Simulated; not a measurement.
in.yaml

```yaml
crystal:
  periodic: [false, false, false]
  atoms:
    - {symbol: Si, position_ang: [0.000000, -0.005066, 0.517543]}
    - {symbol: Be, position_ang: [0.000000, -0.120419, -1.549250]}
    - {symbol: H, position_ang: [0.000000, 1.217853, -0.568810]}
basis:
  gaussian: {orbitals: 6-31G}
magnetization: {spin_polarized: true, initial_magnetization: 1}
correlation: {method: ccsdt_q_b, electrons: outside_noble_gas, diis_vectors: 1}
```

```sh
$ dft run in.yaml --threads 1 --pin off --events-out ev --progress --plain --max-ram 2393MiB
```

Log:

```
509 factors; integrals over basis functions are off by at most 1.4e-7 eV
mean field evaluation 1: about -8270.7519 eV, gradient 5.2e0 eV
mean field evaluation 2: about -8270.7555 eV, gradient 5.2e0 eV
mean field evaluation 4: about -8271.1938 eV, gradient 1.1e0 eV
mean field evaluation 8: about -8271.2312 eV, gradient 2.5e-1 eV
mean field evaluation 16: about -8271.7978 eV, gradient 1.5e-3 eV
mean field evaluation 32: about -8271.2286 eV, gradient 4.3e-3 eV
mean field evaluation 64: about -8271.4938 eV, gradient 7.9e-1 eV
mean field evaluation 96: about -8266.7559 eV, gradient 4.8e0 eV
mean field evaluation 128: about -8271.5244 eV, gradient 8.3e-4 eV
mean field evaluation 160: about -8271.4129 eV, gradient 6.6e-1 eV
...
mean field -8271.79775658 eV, -303.9829607283 hartree, gradient 6.6e-6 eV, S^2 1.532578; 11 other end points of the search recorded, 0 dependent functions left out
determinant -8271.79775658 eV, -303.9829607283 hartree, with singles and doubles -8273.95629948 eV, -304.0622857170 hartree
determinant -8271.52437263 eV, -303.9729140537 hartree, with singles and doubles -8273.80699273 eV, -304.0567987949 hartree
determinant -8271.51556289 eV, -303.9725903016 hartree, with singles and doubles -8273.90154220 eV, -304.0602734238 hartree
determinant -8271.16940575 eV, -303.9598692613 hartree, with singles and doubles -8273.30839895 eV, -304.0384758116 hartree
determinant -8270.92741335 eV, -303.9509762047 hartree, with singles and doubles -8272.80084887 eV, -304.0198236902 hartree
determinant -8269.93450795 eV, -303.9144876041 hartree, with singles and doubles -8272.38420202 eV, -304.0045122010 hartree
determinant -8271.79775658 eV, -303.9829607283 hartree, with singles and doubles -8274.02329015 eV, -304.0647475785 hartree
determinant -8271.52437263 eV, -303.9729140537 hartree, with singles and doubles -8273.97798552 eV, -304.0630826640 hartree
determinant -8271.51556289 eV, -303.9725903016 hartree, with singles and doubles -8273.99012724 eV, -304.0635288641 hartree
determinant -8271.22863903 eV, -303.9620460444 hartree, with singles and doubles -8274.01464128 eV, -304.0644297385 hartree
6 core orbitals not correlated: weight in the atoms' cores, before any rotation towards them, 1.000 or more for the frozen orbitals, at most 0.000 for the correlated occupied ones
reference -8271.79775658 eV, -303.9829607283 hartree; 4, 3 occupied and 14, 15 virtual orbitals, 509 factors
second order -1.40209056 eV of doubles, -0.00000000 eV of singles
...
cycle   8  -2.41298088 eV  change   -1.9e-7 eV  update   3.0e-7
cycle   9  -2.41298115 eV  change   -2.7e-7 eV  update   2.8e-7
cycle  10  -2.41298157 eV  change   -4.2e-7 eV  update   2.4e-7
cycle  11  -2.41298172 eV  change   -1.5e-7 eV  update   1.9e-7
cycle  12  -2.41298182 eV  change   -1.0e-7 eV  update   1.6e-7
cycle  13  -2.41298186 eV  change   -3.7e-8 eV  update   1.5e-7
cycle  14  -2.41298195 eV  change   -9.5e-8 eV  update   1.4e-7
cycle  15  -2.41298209 eV  change   -1.4e-7 eV  update   1.3e-7
cycle  16  -2.41298227 eV  change   -1.8e-7 eV  update   1.1e-7
cycle  17  -2.41298233 eV  change   -5.5e-8 eV  update   8.6e-8
perturbative correction -0.01499267 eV, -0.0005509704 hartree
Total energy: -8274.22573157 eV, -304.0721871636 hartree
```

The T1 diagnostic is 0.137.

Ran on 1 thread of AMD EPYC 7B13, shared host: 9.5 s wall, 0.13 GiB peak host memory.
